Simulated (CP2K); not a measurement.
# GFN1-xTB run of C2H5O (ethoxy radical)

What is the vertical doublet–quartet gap of C2H5O (ethoxy radical) at GFN1-xTB? 

The calculation is run with CP2K 2026.2.

9 further runs of the same task are left out: 8 that didn't finish, 1 set aside as unsound or not needed.

## (1) The system as given

C2H5O: 8 atoms, total charge 0, spin state doublet. SMILES: `CC[O]`. Geometry: relaxed at PBE0-D4/def2-TZVP.

Bond lengths: C1–C2 1.515 Å, C2–O3 1.356 Å, C1–H4 1.093 Å, C1–H5 1.092 Å, C1–H6 1.092 Å, C2–H7 1.108 Å, C2–H8 1.108 Å. Some angles: C1–C2–O3 115.9°, C1–C2–H7 111.7°, C1–C2–H8 111.7°, O3–C2–H7 107.2°, O3–C2–H8 107.0°, C2–C1–H4 110.8°, C2–C1–H5 110.5°, C2–C1–H6 110.5°, H7–C2–H8 102.4°, H4–C1–H5 108.4°.

## (2) The energy at GFN1-xTB

job.inp

```
&FORCE_EVAL
   METHOD QUICKSTEP
   &DFT
      CHARGE 0
      MULTIPLICITY 2
      LSD T
      &QS
         METHOD XTB
         EPS_DEFAULT 1.0E-10
         &XTB
            GFN_TYPE 1
            CHECK_ATOMIC_CHARGES F
         &END XTB
      &END QS
      ! isolated system
      &POISSON
         PERIODIC NONE
         POISSON_SOLVER ANALYTIC
      &END POISSON
      ! SCF settings
      &SCF
         SCF_GUESS ATOMIC
         EPS_SCF 1.0E-06
         MAX_SCF 80
         ADDED_MOS 8
         &DIAGONALIZATION
            ALGORITHM STANDARD
         &END DIAGONALIZATION
         &MIXING
            METHOD BROYDEN_MIXING
            ALPHA 0.4
            NBUFFER 8
         &END MIXING
         &SMEAR ON
            METHOD FERMI_DIRAC
            ELECTRONIC_TEMPERATURE [K] 300
            FIXED_MAGNETIC_MOMENT 1.0
         &END SMEAR
      &END SCF
      ! extra output
      &PRINT
         &MOMENTS
            PERIODIC F
            REFERENCE COM
            MAX_MOMENT 1
         &END MOMENTS
         &MO ON
            ENERGIES T
            OCCUPATION_NUMBERS T
            NDIGITS 6
            &EACH
               QS_SCF 0
            &END EACH
            ADD_LAST NUMERIC
         &END MO
         &HIRSHFELD OFF
         &END HIRSHFELD
      &END PRINT
   &END DFT
   &SUBSYS
      &CELL
         ABC [angstrom] 19.1 18.8 18.3
         PERIODIC NONE
      &END CELL
      &COORD
         C     -0.448800     0.594100    -0.264500
         C      0.392800    -0.560600     0.239800
         O      1.676500    -0.263400     0.560000
         H     -1.464700     0.263300    -0.495200
         H     -0.010900     1.018500    -1.170000
         H     -0.505800     1.382200     0.488700
         H      0.422200    -1.394700    -0.489000
         H     -0.061300    -1.039300     1.130100
      &END COORD
      &TOPOLOGY
         &CENTER_COORDINATES
         &END CENTER_COORDINATES
      &END TOPOLOGY
   &END SUBSYS
&END FORCE_EVAL

&GLOBAL
   PROJECT_NAME job
   RUN_TYPE ENERGY
   PRINT_LEVEL MEDIUM
&END GLOBAL
```

Run with:

```sh
$ OMP_NUM_THREADS=1 cp2k.psmp job.inp > job.out
```

The program printed, shortened:

```text
CP2K| version string:                                       CP2K version 2026.2
[...]
 GLOBAL| Method name                                                        CP2K
[...]
 GLOBAL| Run type                                                         ENERGY
[...]
                             - Atoms:                                          8
[...]
                             - Spherical basis functions:                     22
[...]
 Number of electrons:                                                         10
[...]
     1 NoMix/Diag. 0.40E+00    0.0     0.93301049       -11.2517485799 -1.13E+01
[...]
    70 Broy./Diag. 0.40E+00    0.0     0.00000070       -11.5147530348 -5.20E-06
  *** SCF run converged in    70 steps ***
[...]
  Fermi energy:                                                -0.31571791132310
[...]
 TB_DIPOLE| Moment [Debye]         -3.32416029      -0.78840617      -0.81993343
 TB_DIPOLE| Derivative [a.u.]       0.00000000       0.00000000       0.00000000
[...]
 ENERGY| Total FORCE_EVAL ( QS ) energy [hartree]            -11.514753034768621
[...]
```

Run time: 0.48 s. Hardware: 1 thread of Arm Neoverse V1, shared host.

## (3) The quartet at the same level

gas.inp

```
&GLOBAL
  PROJECT_NAME gas
  RUN_TYPE ENERGY
  PRINT_LEVEL MEDIUM
&END GLOBAL

&FORCE_EVAL
  METHOD QS
  &DFT
    CHARGE 0
    MULTIPLICITY 4
    UKS T
    &QS
      METHOD XTB
      EPS_DEFAULT 1.0E-10
      &XTB
        GFN_TYPE 1
        CHECK_ATOMIC_CHARGES F
      &END XTB
    &END QS
    &POISSON
      PERIODIC NONE
      POISSON_SOLVER ANALYTIC
    &END POISSON
    &SCF
      SCF_GUESS ATOMIC
      EPS_SCF 1.0E-06
      MAX_SCF 40
      &OT ON
        MINIMIZER CG
        PRECONDITIONER FULL_SINGLE_INVERSE
      &END OT
      &OUTER_SCF
        EPS_SCF 1.0E-06
        MAX_SCF 10
      &END OUTER_SCF
    &END SCF
    &PRINT
      &MOMENTS
        PERIODIC F
        REFERENCE COM
        MAX_MOMENT 1
      &END MOMENTS
      &MO_CUBES
        NLUMO 3
        NHOMO -1
        WRITE_CUBE F
      &END MO_CUBES
      &HIRSHFELD OFF
      &END HIRSHFELD
    &END PRINT
  &END DFT
  &SUBSYS
    &CELL
      ABC [angstrom] 19.1 18.8 18.3
      PERIODIC NONE
    &END CELL
    &COORD
      C     -0.448800     0.594100    -0.264500
      C      0.392800    -0.560600     0.239800
      O      1.676500    -0.263400     0.560000
      H     -1.464700     0.263300    -0.495200
      H     -0.010900     1.018500    -1.170000
      H     -0.505800     1.382200     0.488700
      H      0.422200    -1.394700    -0.489000
      H     -0.061300    -1.039300     1.130100
    &END COORD
    &TOPOLOGY
      &CENTER_COORDINATES
      &END CENTER_COORDINATES
    &END TOPOLOGY
  &END SUBSYS
&END FORCE_EVAL
```

Run with:

```sh
$ OMP_NUM_THREADS=1 cp2k.psmp -i gas.inp > gas.out 2>&1
```

The program printed, shortened:

```text
CP2K| version string:                                       CP2K version 2026.2
[...]
 GLOBAL| Method name                                                        CP2K
[...]
 GLOBAL| Run type                                                         ENERGY
[...]
                             - Atoms:                                          8
[...]
                             - Spherical basis functions:                     22
[...]
 Number of electrons:                                                         11
[...]
     1 OT CG       0.80E-01    0.0     0.13169682       -10.8147804343 -1.08E+01
[...]
    33 OT CG       0.19E+00    0.0     0.00000074       -11.1803519949 -1.03E-10
  *** SCF run converged in    33 steps ***
[...]
 TB_DIPOLE| Moment [Debye]         -2.03045447      -0.55317228      -0.48668975
 TB_DIPOLE| Derivative [a.u.]       0.00000000       0.00000000       0.00000000
[...]
 ENERGY| Total FORCE_EVAL ( QS ) energy [hartree]            -11.180351994887811
[...]
```

Wall time 0.97 s (1 thread of Arm Neoverse V1, shared host).

## (4) Summary of results

At GFN1-xTB:

| quantity | value |
| --- | --- |
| doublet: total energy | -11.51475 Eh |
| doublet: dipole moment (from atomic charges alone) | 3.51 D |
| doublet: HOMO energy (highest over α and β) | -12.18 eV |
| doublet: LUMO energy (lowest over α and β) | -12.18 eV |
| doublet: dispersion energy | -3.96 kJ/mol |
| quartet: total energy | -11.18035 Eh |
| quartet: dipole moment (from atomic charges alone) | 2.16 D |
| quartet: HOMO energy (highest over α and β) | -3.89 eV |
| quartet: dispersion energy | -3.96 kJ/mol |
| vertical energy of the quartet above the doublet | 9.100 eV |

In words: The method runs without spin polarisation, so open shells lack the exchange term that lowers high spin: such gaps come out too high and can have the wrong sign. At this shape the quartet lies 9.10 eV (210 kcal/mol) above the doublet. The dipole (doublet) comes from point charges on the atoms alone, without atomic dipoles, so it is partial. The dipole (quartet) comes from point charges on the atoms alone, without atomic dipoles, so it is partial.
